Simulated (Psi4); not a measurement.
# PF3 (phosphorus trifluoride) at HF/STO-3G

What is the vertical electron affinity of PF3 (phosphorus trifluoride) at HF/STO-3G? 

The results are computed with Psi4 1.11.

1 further run of the same task is left out (set aside as unsound or not needed).

### 1 The system as given

PF3 has 4 atoms, charge 0, and is taken as a singlet. As SMILES, `FP(F)F`. The coordinates come from a PBE0-D4/def2-TZVP relaxation.

Bond lengths: F1–P2 1.572 Å, P2–F3 1.572 Å, P2–F4 1.572 Å. Angles: F1–P2–F3 97.6°, F1–P2–F4 97.6°, F3–P2–F4 97.6°.

### 2 The energy at HF/STO-3G

File f3p.inp:

```
memory 1.6 GB

molecule {
  F      1.57678748    -1.25326637     1.65256550
  P     -0.56219352     0.59450784     0.74133956
  F     -2.00670017    -1.31619425    -1.01459396
  F      0.99210622     1.97514175    -1.37950007
  units bohr
  symmetry c1
  no_reorient
  no_com
}

set globals {
  basis STO-3G
  puream true
  e_convergence 1e-09
  d_convergence 1e-08
  scf_type pk
}

E, wfn = energy('scf', return_wfn=True)
oeprop(wfn, 'LOWDIN_CHARGES', 'DIPOLE', 'WIBERG_LOWDIN_INDICES', title='SCF')
```

Run with:

```console
psi4 f3p.inp f3p.out -n 1
```

f3p.out:

```text
[...]
  Running in c1 symmetry.
[...]
  Nuclear repulsion =  190.762092295132391
[...]
  Multiplicity = 1
[...]
  Nalpha       = 21
  Nbeta        = 21
[...]
    Number of basis functions: 24
[...]
   @RHF iter   1:  -630.91699437414627   -1.36472e+00   1.34782e-02 DIIS/ADIIS
[...]
   @RHF iter   9:  -631.02071393462563   -3.75167e-12   4.83478e-09 DIIS
[...]
    Orbital Energies [Eh]
    ---------------------
    Doubly Occupied:
       1A    -79.112289     2A    -25.875032     3A    -25.874666
       4A    -25.874652     5A     -7.414372     6A     -5.237709
       7A     -5.237708     8A     -5.234341     9A     -1.542855
      10A     -1.475469    11A     -1.475449    12A     -0.750787
      13A     -0.576669    14A     -0.576666    15A     -0.568030
      16A     -0.484058    17A     -0.484051    18A     -0.460208
      19A     -0.441220    20A     -0.441211    21A     -0.306360
[...]
  @RHF Final Energy:  -631.02071393462563
   => Energetics <=
    Nuclear Repulsion Energy =            190.7620922951323905
    One-Electron Energy =               -1264.6780036540262699
    Two-Electron Energy =                 442.8951974242681899
    Total Energy =                       -631.0207139346257463
[...]
 Multipole Moments:
 ------------------------------------------------------------------------------------
     Multipole            Electronic (a.u.)      Nuclear  (a.u.)        Total (a.u.)
 ------------------------------------------------------------------------------------
 L = 1.  Multiply by 2.5417464519 to convert [e a0] to [Debye]
 Dipole X            :          3.1213990           -3.3731610           -0.2517620
 Dipole Y            :         -3.3024824            3.5687478            0.2662654
 Dipole Z            :         -4.1142517            4.4463366            0.3320850
 Magnitude           :                                                    0.4945319
[...]
```

Wall time 1.1 s (1 thread of Intel Xeon 6975P-C (Granite Rapids), shared host); peak memory 0.18 GiB.

### 3 The doublet anion: energy and gradient at UHF/STO-3G

File run.py:

```python
import psi4

psi4.set_memory(1600000000)
psi4.set_num_threads(1)
psi4.core.set_output_file('psi4.out', False)

mol = psi4.geometry("""
-1 2
F      1.57678748    -1.25326637     1.65256550
P     -0.56219352     0.59450784     0.74133956
F     -2.00670017    -1.31619425    -1.01459396
F      0.99210622     1.97514175    -1.37950007
units bohr
symmetry c1
""")

psi4.set_options({
    'basis': 'STO-3G',
    'reference': 'uhf',
    'puream': True,
    'e_convergence': 1e-09,
    'd_convergence': 1e-08,
    'scf_type': 'pk',
    'maxiter': 100,
})

energy_value, wavefunction = psi4.gradient("scf", return_wfn=True)
print('gradient / Eh bohr^-1')
print(energy_value.np.round(6))
print(f'energy = {wavefunction.energy():.10f} Eh')
```

Run with:

```console
python run.py
```

psi4.out:

```text
[...]
  Running in c1 symmetry.
[...]
  Nuclear repulsion =  190.762092295132391
[...]
  Multiplicity = 2
[...]
  Nalpha       = 22
  Nbeta        = 21
[...]
    Number of basis functions: 24
[...]
   @UHF iter   1:  -630.54650501492779   -9.94234e-01   9.29995e-03 ADIIS/DIIS
[...]
   @UHF iter  25:  -630.59781046946614   -7.07132e-11   4.60181e-09 DIIS
[...]
   @S^2 Observed:                7.631070006E-01
[...]
    Orbital Energies [Eh]
    ---------------------
    Alpha Occupied:
       1A    -78.559819     2A    -25.458579     3A    -25.458232
       4A    -25.369821     5A     -6.899271     6A     -4.737017
       7A     -4.720242     8A     -4.715523     9A     -1.177478
      10A     -1.123223    11A     -1.104703    12A     -0.403626
      13A     -0.255209    14A     -0.219522    15A     -0.203002
      16A     -0.140474    17A     -0.128178    18A     -0.112893
      19A     -0.079252    20A     -0.067558    21A      0.032568
      22A      0.411107
    Alpha Virtual:
      23A      0.813204    24A      0.933030
[...]
  @UHF Final Energy:  -630.59781046946614
   => Energetics <=
    Nuclear Repulsion Energy =            190.7620922951323905
    One-Electron Energy =               -1281.7982122820753830
    Two-Electron Energy =                 460.4383095174769096
    Total Energy =                       -630.5978104694661397
  UHF NO Occupations:
  HONO-2 :   20  A 1.9996697
  HONO-1 :   21  A 1.9937572
[...]
 Multipole Moments:
 ------------------------------------------------------------------------------------
     Multipole            Electronic (a.u.)      Nuclear  (a.u.)        Total (a.u.)
 ------------------------------------------------------------------------------------
 L = 1.  Multiply by 2.5417464519 to convert [e a0] to [Debye]
 Dipole X            :          0.2141727           -0.1588038            0.0553689
 Dipole Y            :         -0.1598062            0.1679184            0.0081122
 Dipole Z            :         -0.2113718            0.2094209           -0.0019509
 Magnitude           :                                                    0.0559940
[...]
  -Total Gradient:
     Atom            X                  Y                   Z
    ------   -----------------  -----------------  -----------------
       1       -0.057711700873     0.122385608871    -0.009718110573
       2        0.044108340237    -0.264443969079    -0.290600786303
       3        0.044466659783     0.167905812156     0.170471671048
       4       -0.030863299145    -0.025847451946     0.129847225827
[...]
```

Standard output:

```text
gradient / Eh bohr^-1
[[-0.057712  0.122386 -0.009718]
 [ 0.044108 -0.264444 -0.290601]
 [ 0.044467  0.167906  0.170472]
 [-0.030863 -0.025847  0.129847]]
energy = -630.5978104695 Eh
```

Wall time 1.2 s (1 thread of Intel Xeon 6975P-C (Granite Rapids), shared host); peak memory 0.18 GiB.

### 4 What came out

Level: HF/STO-3G.

| quantity | value |
| --- | --- |
| singlet PF3: total energy | -631.02071 Eh |
| singlet PF3: dipole moment | 1.26 D |
| singlet PF3: HOMO energy | -8.34 eV |
| singlet PF3: LUMO energy | 11.85 eV |
| singlet PF3: HOMO–LUMO gap | 20.19 eV |
| doublet anion: total energy | -630.59781 Eh |
| doublet anion: HOMO energy (highest over α and β) | 11.19 eV |
| doublet anion: LUMO energy (lowest over α and β) | 22.13 eV |
| doublet anion: ⟨S²⟩ | 0.763 |
| doublet anion: largest force on an atom | 20.331 eV/Å |
| vertical electron affinity (to the doublet anion) | -11.508 eV |

**Reading.** The anion lies 11.51 eV (1110 kJ/mol) above the neutral: the electron isn't bound at this level, and such a value depends on the basis. Without diffuse functions anions come out too high. Hartree–Fock misses the correlation that binds many anions. In a minimal basis such a difference can be off by several eV, whatever the method. The HOMO (doublet anion) lies at positive energy, 11.19 eV: the electron is unbound at this level or held by a compact basis; values depend on the basis.
